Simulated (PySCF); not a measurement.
# Broadened absorption spectrum of 2-chlorothiazole

2-chlorothiazole, C3H2ClNS.
SMILES: `Clc1nccs1`

The calculation used PySCF 2.14.0, density-fitted response routines, TDDFT B3LYP/def2-SVPD, vertical, gas phase, core orbitals frozen in the response. Isolated species at its PBE0-D3(BJ)/def2-SVP geometry, gas phase.

Computed states:

| state | E (eV) | f |
| --- | --- | --- |
| S1 | 5.26 | 0.129 |
| S2 | 5.50 | 0.0003 |
| S3 | 5.56 | 0.0000 |
| S4 | 6.22 | 0.029 |
| S5 | 6.25 | 0.0000 |
| S6 | 6.59 | 0.0049 |

Each state is given a Gaussian of 0.4 eV full width at half maximum, with ε(max) = 2.175×10⁸ f / Δν̃ (Δν̃ the width in cm⁻¹). The width is an assumption, not a result. The curve ends short of the highest state used, and states not computed would add to its high-energy end.

Question: Give the broadened spectrum and its maxima.

Answer: 
(E (eV), ε (L mol⁻¹ cm⁻¹)): (4.66, 15), (4.70, 34), (4.73, 61), (4.76, 105), (4.79, 174), (4.82, 281), (4.85, 440), (4.88, 666), (4.91, 979), (4.94, 1394), (4.97, 1924), (5.00, 2573), (5.04, 3614), (5.07, 4495), (5.10, 5420), (5.13, 6335), (5.16, 7176), (5.19, 7880), (5.22, 8388), (5.25, 8654), (5.28, 8654), (5.31, 8390), (5.34, 7884), (5.38, 6914), (5.41, 6042), (5.44, 5120), (5.47, 4205), (5.50, 3349), (5.53, 2586), (5.56, 1937), (5.59, 1408), (5.62, 994), (5.65, 684), (5.68, 462), (5.72, 274), (5.75, 197), (5.78, 163), (5.81, 164), (5.84, 196), (5.87, 258), (5.90, 349), (5.93, 471), (5.96, 621), (5.99, 798)

Maxima: 235 nm (5.27 eV), ε about 8700, made up of S1 (100%) (ε in L mol⁻¹ cm⁻¹; maxima over ε = 5, shares over 10%). At its high-energy end, 5.99 eV, the curve is still rising (ε about 800, from S4).

Question: Does any computed singlet lie in the visible range?

Answer: No computed singlet lies in the visible range (380 to 750 nm); the lowest, at 235 nm, stands 2.00 eV above its violet end (3.26 eV).

Question: On this curve, what absorbance would a 10⁻³ mol/L sample give at 254 nm over a 1 cm path?

Answer: 254 nm is 4.881 eV, where ε is about 680 L mol⁻¹ cm⁻¹, so A = ε c l ≈ 0.68 (Beer–Lambert, with the gas-phase spectrum and the assumed width).

Question: What would ε be at 5.27 eV, the highest of these maxima, with half the width (0.2 eV)?

Answer: About 17300 L mol⁻¹ cm⁻¹ against 8690, a factor of about 1.99; a lone state at its own centre would give exactly 2.

Timing: the TDDFT B3LYP/def2-SVPD run behind this (8 atoms in its input) took 17 s on one thread (processor not recorded).
